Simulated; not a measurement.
Input (RPA@PBE/cc-pVQZ):

Input:
```yaml
crystal:
  periodic: [false, false, false]
  atoms:
    - {symbol: O, position_ang: [0.05868076, 0.71529811, -0.05163121]}
    - {symbol: O, position_ang: [0.04226471, -0.60960507, -0.00105923]}
    - {symbol: H, position_ang: [-0.80756382, -0.84554439, 0.42152350]}
basis:
  gaussian:
    orbitals: cc-pVQZ
hamiltonian:
  xc: pbe
magnetization: {spin_polarized: true, initial_magnetization: 1}
correlation: {method: rpa, electrons: outside_noble_gas}
```

Output:

```
Functional definition: PBE
integrals: 0.13 GiB planned
863 factors; integrals over basis functions are off by at most 9.2e-4 eV
mean field: 0.44 GiB planned
mean field evaluation 1: about -4102.6620 eV, gradient 2.4e1 eV
mean field evaluation 2: about -4102.6622 eV, gradient 2.4e1 eV
mean field evaluation 4: about -4104.3859 eV, gradient 3.4e0 eV
mean field evaluation 8: about -4104.4231 eV, gradient 4.9e-2 eV
mean field evaluation 16: about -4104.4230 eV, gradient 1.4e-5 eV
mean field evaluation 32: about -4104.4059 eV, gradient 3.5e-1 eV
mean field -4104.42302681 eV, -150.8347641573 hartree, gradient 2.8e-6 eV, S^2 0.752106; 6 other end points of the search recorded, 0 dependent functions left out
2 core orbitals not correlated
reference -4087.53046082 eV, -150.2139738075 hartree; 7, 6 occupied and 131, 132 virtual orbitals, 863 factors
Total energy: -4108.69709120 eV, -150.9918331269 hartree
```
